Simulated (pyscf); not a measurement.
**Four-centre exchange: silanol (HO–SiH₃) + trifluoromethyl (F–C•(F)–F) → F–C•(F)–O–SiH₃ + hydrogen fluoride (HF)**

Gas phase, doublet surface, charge 0. Bonds broken: O2–H6, F7–C8. Bonds formed: O2–C8, H6–F7. Optimised with ωB97X-D3(BJ)/def2-SVP in PySCF.

Transition state (Å):

```xyz
10

Si    -1.7666    -0.8299     0.4514
O     -0.5021     0.2968     0.3128
H     -1.1507    -2.1680     0.2844
H     -2.8004    -0.5858    -0.5897
H     -2.3618    -0.6797     1.8053
H     -0.6857     1.2791     0.3263
F     -0.2874     2.3366    -0.7157
C      0.3905     0.7702    -1.3444
F      1.5865     0.6599    -0.8913
F      0.0155    -0.3438    -1.9449
```

One imaginary mode, 531i cm⁻¹; descent along it reached the two sides named, in the forms told below.

```tsv
bond	change	reactant side (Å)	saddle	product side
O2–H6	breaks	0.962	0.999	1.884
F7–C8	breaks	1.321	1.819	3.5
O2–C8	forms	3.0	1.941	1.340
H6–F7	forms	2.530	1.537	0.931
```

Electronic energies relative to the separated reactants (kcal/mol):

| level | barrier | reaction energy | reverse barrier |
|---|---|---|---|
| ωB97X-D3(BJ)/def2-TZVP | 59.2 | -3.7 | 62.9 |
| PBE/def2-TZVP | 50.5 | -2.2 | 52.7 |
| r²SCAN/def2-TZVP | 53.9 | -2.1 | 56.0 |
| B3LYP-D3(BJ)/def2-TZVP | 55.2 | -3.5 | 58.7 |
| PBE0-D3(BJ)/def2-TZVP | 58.8 | -3.2 | 62.0 |
| M06-2X/def2-TZVP | 62.4 | -4.0 | 66.4 |
| ωB97M-D3(BJ)/def2-TZVP | 58.1 | -3.0 | 61.1 |
| HF/def2-TZVP | 84.7 | -1.2 | 85.9 |

With ωB97M-D3(BJ)/def2-TZVP energies and thermal terms (ideal gas, 1 atm, RRHO with modes under 100 cm⁻¹ raised to 100, one conformer, R ln 2 for chiral ones without a mode under 150 cm⁻¹), in kcal/mol:

```json
[
 {"T (K)": "298", "ΔH‡": "57.5", "ΔG‡": "68.0", "ΔH": "-3.1", "ΔG": "-2.1"},
 {"T (K)": "600", "ΔH‡": "58.2", "ΔG‡": "78.4", "ΔH": "-2.5", "ΔG": "-1.3"},
 {"T (K)": "900", "ΔH‡": "58.8", "ΔG‡": "88.3", "ΔH": "-2.1", "ΔG": "-0.8"},
 {"T (K)": "1200", "ΔH‡": "59.5", "ΔG‡": "98.1", "ΔH": "-1.7", "ΔG": "-0.4"}
]
```

On the product side the descent ends in a complex (not fully relaxed), 4.2 kcal/mol under the separated species and 67.1 kcal/mol under the saddle at ωB97X-D3(BJ)/def2-TZVP. From the product side, O=C(F)–F + SiH₃• + HF lies, by one bond made or cut, 38.7 kcal/mol under this saddle at ωB97M-D3(BJ). The same reactants have a lower exit, to F–C(F)(F)–O–SiH₃ + H• (barrier +45.9 kcal/mol at ωB97M-D3(BJ), against +58.1 kcal/mol here). This is the saddle that the search found; another between the same sides may lie lower.
